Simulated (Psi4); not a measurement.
# OMP2/cc-pVTZ (density fitting for correlation) run of SiHCl (SMILES [SiH]Cl)

What is the energy change on altering one bond length of SiHCl at OMP2/cc-pVTZ (density fitting for correlation)? 

Program for the calculation: Psi4 1.11.

2 further runs of the same task are left out: 2 that didn't finish.

### 1 Starting point

SiHCl has 3 atoms, charge 0, and is taken as a singlet. As SMILES, `[SiH]Cl`. Geometry: relaxed at PBE0-D4/def2-TZVP.

Bond lengths: Si1–Cl2 2.077 Å, Si1–H3 1.529 Å. Angles: Cl2–Si1–H3 94.7°.

### 2 A single-point energy at OMP2/cc-pVTZ (density fitting for correlation)

clhsi.in

```
memory 2.2 GB

molecule system {
  0 1
  Si
  Cl 1 2.077189
  H 1 1.52916 2 94.70332
  symmetry c1
}

set globals {
  basis           cc-pVTZ
  puream          true
  e_convergence   1e-09
  d_convergence   1e-08
  scf_type        pk
  num_frozen_docc 10
}

E, wfn = energy('omp2', return_wfn=True)
print_variables()
```

Launch:

```
psi4 clhsi.in clhsi.out -n 1
```

clhsi.out:

```text
Psi4 1.11 release

   => Loading Basis Set <=

    Name: CC-PVTZ
    Role: ORBITAL
    Keyword: BASIS

         ---------------------------------------------------------
                                   SCF
                              RHF Reference
                        1 Threads,   2098 MiB Core
         ---------------------------------------------------------

  ==> Geometry <==

    Molecular point group: c1
    Full point group: Cs

    Geometry (in Angstrom), charge = 0, multiplicity = 1:

       Center              X                  Y                   Z               Mass
    ------------   -----------------  -----------------  -----------------  -----------------
         SI           0.024016413382     1.133799266542     0.000000000000    27.976926534650
         CL           0.024016413382    -0.943389733458     0.000000000000    34.968852682000
         H           -1.499994350155     1.259184665308     0.000000000000     1.007825032230

  Running in c1 symmetry.

  Rotational constants: A =      7.50030  B =      0.24524  C =      0.23747 [cm^-1]
  Rotational constants: A = 224853.30930  B =   7352.00031  C =   7119.22394 [MHz]
  Nuclear repulsion =   68.835528784326954

  Charge       = 0
  Multiplicity = 1
  Electrons    = 32
  Nalpha       = 16
  Nbeta        = 16

  ==> Algorithm <==

  SCF Algorithm Type is PK.
  DIIS enabled.
  MOM disabled.
  Fractional occupation disabled.
  Guess Type is SAD.
  Energy threshold   = 1.00e-09
  Density threshold  = 1.00e-08
  Integral threshold = 1.00e-12

  ==> Primary Basis <==

  Basis Set: CC-PVTZ
    Blend: CC-PVTZ
    Number of shells: 30
    Number of basis functions: 82
    Number of Cartesian functions: 93
    Spherical Harmonics?: true
    Max angular momentum: 3

  ==> Integral Setup <==

  Using in-core PK algorithm.
   Calculation information:
      Number of atoms:                   3
      Number of AO shells:              30
      Number of primitives:            128
      Number of atomic orbitals:        93
      Number of basis functions:        82

      Integral cutoff                 1.00e-12
      Number of threads:                 1

  Performing in-core PK
  Using 11583812 doubles for integral storage.
  We computed 108287 shell quartets total.
  Whereas there are 108345 unique shell quartets.

  ==> DiskJK: Disk-Based J/K Matrices <==

    J tasked:                  Yes
    K tasked:                  Yes
    wK tasked:                  No
    Memory [MiB]:             1573
    Schwarz Cutoff:          1E-12

  Minimum eigenvalue in the overlap matrix is 4.7490423414E-03.
  Reciprocal condition number of the overlap matrix is 1.1158549675E-03.
    Using symmetric orthogonalization.

  ==> Pre-Iterations <==

  SCF Guess: Superposition of Atomic Densities via on-the-fly atomic UHF (no occupation information).

   -------------------------
    Irrep   Nso     Nmo
   -------------------------
     A         82      82
   -------------------------
    Total      82      82
   -------------------------

  ==> Iterations <==

                        Total Energy        Delta E     RMS |[F,P]|

   @RHF iter SAD:  -748.52560027751986   -7.48526e+02   0.00000e+00
   @RHF iter   1:  -749.02609986915036   -5.00500e-01   2.00139e-03 ADIIS/DIIS
   @RHF iter   2:  -749.03909115245131   -1.29913e-02   6.48339e-04 ADIIS/DIIS
   @RHF iter   3:  -749.04078124662783   -1.69009e-03   1.78395e-04 ADIIS/DIIS
   @RHF iter   4:  -749.04101740811359   -2.36161e-04   4.37338e-05 DIIS
   @RHF iter   5:  -749.04104028634902   -2.28782e-05   1.15913e-05 DIIS
   @RHF iter   6:  -749.04104217671454   -1.89037e-06   3.10430e-06 DIIS
   @RHF iter   7:  -749.04104231901511   -1.42301e-07   1.06193e-06 DIIS
   @RHF iter   8:  -749.04104233310227   -1.40872e-08   2.41030e-07 DIIS
   @RHF iter   9:  -749.04104233400699   -9.04720e-10   5.17808e-08 DIIS
   @RHF iter  10:  -749.04104233404439   -3.74030e-11   9.81629e-09 DIIS
  Energy and wave function converged.

  ==> Post-Iterations <==

    Orbital Energies [Eh]
    ---------------------

    Doubly Occupied:

       1A   -104.831727     2A    -68.841709     3A    -10.558397
       4A     -8.024655     5A     -8.023891     6A     -8.023458
       7A     -6.183786     8A     -4.285576     9A     -4.285163
      10A     -4.283762    11A     -1.097498    12A     -0.672882
      13A     -0.520512    14A     -0.479794    15A     -0.472788
      16A     -0.348676

    Virtual:

      17A      0.009521    18A      0.112266    19A      0.168121
      20A      0.261063    21A      0.319327    22A      0.327679
      23A      0.343096    24A      0.349804    25A      0.363760
      26A      0.381684    27A      0.401183    28A      0.447722
      29A      0.514623    30A      0.515916    31A      0.574695
      32A      0.651755    33A      0.663872    34A      0.707483
      35A      0.783986    36A      0.799189    37A      0.843680
      38A      0.948167    39A      1.016415    40A      1.118889
      41A      1.163296    42A      1.165699    43A      1.174573
      44A      1.189005    45A      1.223000    46A      1.307306
      47A      1.348003    48A      1.352585    49A      1.410521
      50A      1.492694    51A      1.496494    52A      1.561473
      53A      1.698107    54A      2.263128    55A      2.263781
      56A      2.309796    57A      2.315257    58A      2.329715
      59A      2.372390    60A      2.404852    61A      2.407649
      62A      2.410765    63A      2.464851    64A      2.477975
      65A      2.552220    66A      2.591075    67A      2.596900
      68A      2.686829    69A      2.813729    70A      2.822282
      71A      2.840638    72A      3.255921    73A      3.574921
      74A      3.592297    75A      3.801351    76A      3.848922
      77A      3.975935    78A      4.221061    79A      4.222693
      80A      4.293138    81A      4.938675    82A      5.313122

    Final Occupation by Irrep:
              A
    DOCC [    16 ]
    NA   [    16 ]
    NB   [    16 ]

  @RHF Final Energy:  -749.04104233404439

   => Energetics <=

    Nuclear Repulsion Energy =             68.8355287843269537
    One-Electron Energy =               -1173.8845961489769252
    Two-Electron Energy =                 356.0080250306056087
    Total Energy =                       -749.0410423340443913

Computation Completed

Properties will be evaluated at   0.000000,   0.000000,   0.000000 [a0]

Properties computed using the SCF density matrix

 Multipole Moments:

 ------------------------------------------------------------------------------------
     Multipole            Electronic (a.u.)      Nuclear  (a.u.)        Total (a.u.)
 ------------------------------------------------------------------------------------

 L = 1.  Multiply by 2.5417464519 to convert [e a0] to [Debye]
 Dipole X            :          1.2959840           -1.4276608           -0.1316767
 Dipole Y            :         -1.5927744            2.0687757            0.4760013
 Dipole Z            :         -0.0000000            0.0000000           -0.0000000
 Magnitude           :                                                    0.4938785

 ------------------------------------------------------------------------------------

	total time  =         21 seconds =       0.35 minutes
  Constructing Basis Sets for DFOCC...

   => Loading Basis Set <=

    Name: (CC-PVTZ AUX)
    Role: JKFIT
    Keyword: DF_BASIS_SCF

   => Loading Basis Set <=

    Name: (CC-PVTZ AUX)
    Role: RIFIT
    Keyword: DF_BASIS_CC

  Module DFOCC Options:
  ----------------------------------------------------------------------------
  ACTIVE                        => (empty)
  BASIS_RELATIVISTIC            => (empty)
  BENCH                         => (empty)
  CC_DIIS_MAX_VECS              => (empty)
  CC_DIIS_MIN_VECS              => (empty)
  CC_LAMBDA                     => (empty)
  CC_MAXITER                    => (empty)
  CC_TYPE                       => (empty)
  CHOLESKY                      => FALSE           !
  CHOLESKY_TOLERANCE            => (empty)
  CI_TYPE                       => (empty)
  COMPUT_S2                     => (empty)
  CUBEPROP_BASIS_FUNCTIONS      => (empty)
  CUBEPROP_FILEPATH             => (empty)
  CUBEPROP_ISOCONTOUR_THRESHOLD => (empty)
  CUBEPROP_ORBITALS             => (empty)
  CUBEPROP_TASKS                => (empty)
  CUBIC_BASIS_TOLERANCE         => (empty)
  CUBIC_BLOCK_MAX_POINTS        => (empty)
  CUBIC_GRID_OVERAGE            => (empty)
  CUBIC_GRID_SPACING            => (empty)
  CUTOFF                        => (empty)
  DDX                           => (empty)
  DEBUG                         => (empty)
  DERTYPE                       => (empty)
  DF_BASIS_CC                   => (empty)
  DIE_IF_NOT_CONVERGED          => (empty)
  DKH_ORDER                     => (empty)
  DOCC                          => (empty)
  DO_DIIS                       => (empty)
  DO_LEVEL_SHIFT                => (empty)
  DO_SCS                        => FALSE           !
  DO_SOS                        => FALSE           !
  E3_SCALE                      => (empty)
  EKT_IP                        => (empty)
  EXTERNAL_POTENTIAL_SYMMETRY   => (empty)
  E_CONVERGENCE                 => 1e-09           !
  FREEZE_CORE                   => (empty)
  FREEZE_CORE_POLICY            => (empty)
  FROZEN_DOCC                   => (empty)
  FROZEN_UOCC                   => (empty)
  HESS_TYPE                     => (empty)
  INTEGRAL_CUTOFF               => (empty)
  INTEGRAL_PACKAGE              => (empty)
  LEVEL_SHIFT                   => (empty)
  LINEQ_SOLVER                  => (empty)
  LITERAL_CFOUR                 => (empty)
  LS_THC_BASIS_TOLERANCE        => (empty)
  LS_THC_DF                     => (empty)
  LS_THC_PRUNING_SCHEME         => (empty)
  LS_THC_RADIAL_POINTS          => (empty)
  LS_THC_SPHERICAL_POINTS       => (empty)
  LS_THC_S_EPSILON              => (empty)
  LS_THC_WEIGHTS_TOLERANCE      => (empty)
  MAT_NUM_COLUMN_PRINT          => (empty)
  MAX_MOGRAD_CONVERGENCE        => (empty)
  MAX_RADIAL_MOMENT             => (empty)
  MBIS_D_CONVERGENCE            => (empty)
  MBIS_MAXITER                  => (empty)
  MBIS_PRUNING_SCHEME           => (empty)
  MBIS_RADIAL_POINTS            => (empty)
  MBIS_SPHERICAL_POINTS         => (empty)
  MOLDEN_WITH_VIRTUAL           => (empty)
  MOLDEN_WRITE                  => (empty)
  MO_DIIS_NUM_VECS              => (empty)
  MO_MAXITER                    => (empty)
  MO_STEP_MAX                   => (empty)
  MP2_AMP_TYPE                  => (empty)
  MP2_OS_SCALE                  => (empty)
  MP2_SOS_SCALE                 => (empty)
  MP2_SOS_SCALE2                => (empty)
  MP2_SS_SCALE                  => (empty)
  MP2_TYPE                      => (empty)
  MP_TYPE                       => (empty)
  NAT_ORBS                      => FALSE           !
  NUM_FROZEN_DOCC               => 10              !
  NUM_FROZEN_UOCC               => (empty)
  NUM_GPUS                      => (empty)
  OCC_ORBS_PRINT                => (empty)
  OEPROP                        => (empty)
  OO_SCALE                      => (empty)
  OPT_METHOD                    => (empty)
  ORBITAL_OPTIMIZER_PACKAGE     => (empty)
  ORB_OPT                       => TRUE            !
  ORB_RESP_SOLVER               => (empty)
  ORTH_TYPE                     => (empty)
  PARENT_SYMMETRY               => (empty)
  PCG_BETA_TYPE                 => (empty)
  PCG_CONVERGENCE               => (empty)
  PCG_MAXITER                   => (empty)
  PCM                           => (empty)
  PE                            => (empty)
  PPL_TYPE                      => (empty)
  PRINT                         => (empty)
  PRINT_NOONS                   => (empty)
  PROPERTIES                    => (empty)
  PROPERTIES_ORIGIN             => (empty)
  PUREAM                        => TRUE            !
  QCHF                          => (empty)
  QC_MODULE                     => (empty)
  RAS1                          => (empty)
  RAS2                          => (empty)
  RAS3                          => (empty)
  RAS4                          => (empty)
  READ_SCF_3INDEX               => (empty)
  REGULARIZATION                => (empty)
  REG_PARAM                     => (empty)
  RELATIVISTIC                  => (empty)
  REMP_A                        => (empty)
  RESTRICTED_DOCC               => (empty)
  RESTRICTED_UOCC               => (empty)
  RMS_MOGRAD_CONVERGENCE        => (empty)
  R_CONVERGENCE                 => (empty)
  SCF_TYPE                      => PK              !
  SCREENING                     => (empty)
  SCS_TYPE                      => (empty)
  SOCC                          => (empty)
  SOS_TYPE                      => (empty)
  TRIPLES_IABC_TYPE             => (empty)
  WFN                           => (empty)
  WFN_TYPE                      => DF-OMP2         !
  WRITER_FILE_LABEL             => (empty)
  ZORA_BASIS_TOLERANCE          => (empty)
  ZORA_NR_DEBUG                 => (empty)
  ZORA_PRUNING_SCHEME           => (empty)
  ZORA_RADIAL_POINTS            => (empty)
  ZORA_SPHERICAL_POINTS         => (empty)

	Warning: cc_lambda option is changed to TRUE
	For this residual convergence, default PCG convergence is:     1.00e-07
	For this energy convergence, default RMS orbital gradient is:     3.16e-07
	For this energy convergence, default MAX orbital gradient is:     2.00e-06

 ==============================================================================
 ==============================================================================
 ==============================================================================

                      DF-OMP2 (DF-OO-MP2)

 ==============================================================================
 ==============================================================================
 ==============================================================================

	MO Hessian type is changed to 'HF'
	MO spaces...

	 FC   OCC   VIR   FV
	----------------------
	 10    6    66    0
	Number of basis functions in the DF-HF basis: 272
	Number of basis functions in the DF-CC basis: 274

	Minimum required memory for amplitudes:      3.59 MB

	Computing DF-MP2 energy using SCF MOs (Canonical DF-MP2)...
	=======================================================================
	Nuclear Repulsion Energy (a.u.)    :    68.83552878432695
	DF-HF Energy (a.u.)                :  -749.04104233404439
	REF Energy (a.u.)                  :  -749.04104233404439
	DF-MP2 Correlation Energy (a.u.)   :    -0.28847216703582
	DF-MP2 Total Energy (a.u.)         :  -749.32951450108021
	=======================================================================

	Number of independent-pairs: 1116

 ==============================================================================
 ================ Performing DF-OMP2 iterations... ============================
 ==============================================================================
	            Minimizing DF-MP2-L Functional
	            ------------------------------
 Iter       E_total           DE           RMS MO Grad      MAX MO Grad      RMS T2
 ----    ---------------    ----------     -----------      -----------     ----------
	successfully fired up coupled DIIS...
   1     -749.3322033735     -2.67e-03       3.76e-04         4.39e-03        3.25e-05
   2     -749.3324004212     -1.97e-04       2.15e-04         3.46e-03        5.32e-06
   3     -749.3324818977     -8.15e-05       1.36e-04         2.79e-03        7.61e-07
   4     -749.3325337228     -5.18e-05       7.17e-05         1.74e-03        3.46e-07
   5     -749.3325506924     -1.70e-05       4.08e-05         8.93e-04        2.20e-07
   6     -749.3325572882     -6.60e-06       1.68e-05         2.94e-04        8.07e-08
   7     -749.3325580832     -7.95e-07       1.08e-05         2.64e-04        3.51e-08
   8     -749.3325583732     -2.90e-07       7.79e-06         2.29e-04        2.16e-08
   9     -749.3325585320     -1.59e-07       6.00e-06         1.90e-04        2.38e-08
  10     -749.3325586418     -1.10e-07       4.57e-06         1.43e-04        1.04e-08
  11     -749.3325587111     -6.93e-08       3.35e-06         9.83e-05        1.07e-08
  12     -749.3325587591     -4.80e-08       2.04e-06         5.14e-05        5.84e-09
  13     -749.3325587765     -1.74e-08       1.22e-06         2.14e-05        4.26e-09
  14     -749.3325587811     -4.57e-09       8.59e-07         1.64e-05        3.60e-09
  15     -749.3325587843     -3.22e-09       4.06e-07         7.95e-06        4.16e-09
  16     -749.3325587848     -4.36e-10       2.73e-07         4.51e-06        1.39e-09
  17     -749.3325587849     -1.77e-10       1.78e-07         2.98e-06        8.74e-10
  18     -749.3325587850     -8.55e-11       1.12e-07         2.48e-06        2.91e-10
  19     -749.3325587850     -2.75e-11       8.50e-08         2.23e-06        3.77e-10
  20     -749.3325587851     -1.67e-11       6.72e-08         1.95e-06        1.74e-10
  21     -749.3325587851     -1.00e-11       5.52e-08         1.67e-06        1.18e-10
  22     -749.3325587851     -9.66e-12       4.08e-08         1.20e-06        1.47e-10
  23     -749.3325587851     -4.21e-12       3.28e-08         8.84e-07        7.61e-11

 ==============================================================================
 ======================== DF-OMP2 ITERATIONS ARE CONVERGED ====================
 ==============================================================================

	Computing MP2 energy using optimized MOs...
	=======================================================================
	Nuclear Repulsion Energy (a.u.)    :    68.83552878432695
	DF-HF Energy (a.u.)                :  -749.04104233404439
	REF Energy (a.u.)                  :  -749.03839933066808
	DF-MP2 Correlation Energy (a.u.)   :    -0.29151645103082
	DF-MP2 Total Energy (a.u.)         :  -749.33255878507521
	=======================================================================

	=======================================================================
	================ DF-OMP2 FINAL RESULTS ================================
	=======================================================================
	Nuclear Repulsion Energy (a.u.)    :    68.83552878432695
	DF-HF Energy (a.u.)                :  -749.04104233404439
	REF Energy (a.u.)                  :  -749.03839933066808
	DF-OMP2 Correlation Energy (a.u.)  :    -0.29151645104173
	Edfomp2 - Eref (a.u.)              :    -0.29415945441804
	DF-OMP2 Total Energy (a.u.)        :  -749.33255878508612
	=======================================================================

	total time  =         66 seconds =       1.10 minutes

  Variable Map:
  ----------------------------------------------------------------------------
  "CURRENT CORRELATION ENERGY"       =>      -0.291516451042
  "CURRENT ENERGY"                   =>    -749.332558785086
  "CURRENT REFERENCE ENERGY"         =>    -749.041042334044
  "DD SOLVATION ENERGY"              =>       0.000000000000
  "HF KINETIC ENERGY"                =>     749.037690535037
  "HF POTENTIAL ENERGY"              =>   -1498.078732869082
  "HF TOTAL ENERGY"                  =>    -749.041042334044
  "HF VIRIAL RATIO"                  =>       2.000004474807
  "MP2 CORRELATION ENERGY"           =>      -0.288472167036
  "MP2 DOUBLES ENERGY"               =>      -0.288472167036
  "MP2 SINGLES ENERGY"               =>       0.000000000000
  "MP2 TOTAL ENERGY"                 =>    -749.329514501080
  "NUCLEAR REPULSION ENERGY"         =>      68.835528784327
  "OMP2 CORRELATION ENERGY"          =>      -0.291516451042
  "OMP2 REFERENCE CORRECTION ENERGY" =>       0.002643003376
  "OMP2 TOTAL ENERGY"                =>    -749.332558785086
  "ONE-ELECTRON ENERGY"              =>   -1173.884596148977
  "PCM POLARIZATION ENERGY"          =>       0.000000000000
  "PE ENERGY"                        =>       0.000000000000
  "SCF ITERATION ENERGY"             =>    -749.041042334044
  "SCF ITERATIONS"                   =>      10.000000000000
  "SCF TOTAL ENERGY"                 =>    -749.041042334044
  "SCS(N)-MP2 CORRELATION ENERGY"    =>     749.041042334044
  "SCS(N)-MP2 TOTAL ENERGY"          =>       0.000000000000
  "SCS(N)-OMP2 CORRELATION ENERGY"   =>     749.041042334044
  "SCS(N)-OMP2 TOTAL ENERGY"         =>       0.000000000000
  "SCS-MP2 CORRELATION ENERGY"       =>     749.041042334044
  "SCS-MP2 TOTAL ENERGY"             =>       0.000000000000
  "SCS-OMP2 CORRELATION ENERGY"      =>     749.041042334044
  "SCS-OMP2 TOTAL ENERGY"            =>       0.000000000000
  "SOS-MP2 CORRELATION ENERGY"       =>     749.041042334044
  "SOS-MP2 TOTAL ENERGY"             =>       0.000000000000
  "SOS-OMP2 CORRELATION ENERGY"      =>     749.041042334044
  "SOS-OMP2 TOTAL ENERGY"            =>       0.000000000000
  "TWO-ELECTRON ENERGY"              =>     356.008025030606

  Array Variable Map:
  ----------------------------------------------------------------------------
  "CURRENT DIPOLE"                   =>      -0.131676737959 ... -0.000000000000 1 by 3
  "SCF DIPOLE"                       =>      -0.131676737959 ... -0.000000000000 1 by 3
  "SCF TOTAL ENERGIES"               =>    -748.525600277520 ... -749.041042334044 1 by 11

    Psi4 run time: 0:01:27.56
```

Wall time 91 s (1 thread of Intel Xeon at 2.50GHz (Skylake/Cascade Lake), shared host); peak memory 0.48 GiB.

[end of part 1 of 2]
